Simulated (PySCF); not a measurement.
Species: C₄H₅O (doublet state).
Bonds: O1–C2 (double), C2–C3, C3–C4, C4–C5, C2–C5. Hydrogens: H6 on C3; H7, H8 on C4; H9, H10 on C5.

Identity: `O=C1[CH]CC1` [radical].

Method used: UKS B3LYP, pcH-1 on C H O, non-relativistic, mean-field spin-orbit, GIAO (PySCF). Geometry: GFN2-xTB; no solvent, vibrations or thermal averaging. A GFN2-xTB geometry isn't a minimum of the functional, and hyperfine couplings can be far from their values at a DFT geometry. Stability of the SCF solution: not tested.

Match the computed a_iso(13C) values +71.5, -38.2, -27.9, +1.2 MHz with the sites C2; C3; C4; C5.

| site | a_iso (MHz) | ρ(0) (bohr⁻³) | position | distance from C3 (Å) | spin population | largest \|T\| (MHz) |
| --- | --- | --- | --- | --- | --- | --- |
| C2 | -38.2 | -0.0340 | 1 bond from C3 | 1.43 | -0.10 | 11.7 |
| C3 | +71.5 | +0.0636 | largest spin population | 0.00 | +0.82 | 127.7 |
| C4 | -27.9 | -0.0249 | 1 bond from C3 | 1.48 | -0.07 | 3.0 |
| C5 | +1.2 | +0.0011 | 2 bonds from C3 | 2.11 | +0.01 | 2.6 |

The isotropic 1H couplings, averaged over equivalent nuclei, are +106.9, -50.0, -1.1 MHz. Assign them to H6; H7/H8; H9/H10.

| site | a_iso (MHz) | ρ(0) (bohr⁻³) | position | distance from C3 (Å) | bound to | spin population there | largest \|T\| (MHz) |
| --- | --- | --- | --- | --- | --- | --- | --- |
| H6 | -50.0 | -0.0112 | α, 1 bond from C3 | 1.08 | C3 | +0.82 | 31.4 |
| H7/H8 | +106.9 | +0.0239 | β, 2 bonds from C3 | 2.18 | C4 | -0.07 | 7.5 |
| H9/H10 | -1.1 | -0.0002 | γ, 3 bonds from C3 | 2.88 | C5 | +0.01 | 4.1 |

ρ(0) is the spin density at the nucleus and T the dipolar tensor; entries for several nuclei are means. The Mulliken spin populations are largest on C3 (+0.82), O1 (+0.28), C2 (-0.10) and C4 (-0.07). The angles at C3 add up to 359.0°, so it is planar; its axial dipolar tensor and the negative coupling of its proton fit spin in a p orbital normal to that plane.

Means are taken over nuclei equivalent by connectivity, which assumes that they swap fast. The 1H value of -1.1 MHz is a mean of couplings from -7.6 to 5.5 MHz in this one geometry, not an average over conformers. The 1H value of +106.9 MHz is a mean of couplings from 100.5 to 113.4 MHz in this one geometry, not an average over conformers.

The run took 24 s of wall time on x86-64 server, one thread, shared host.
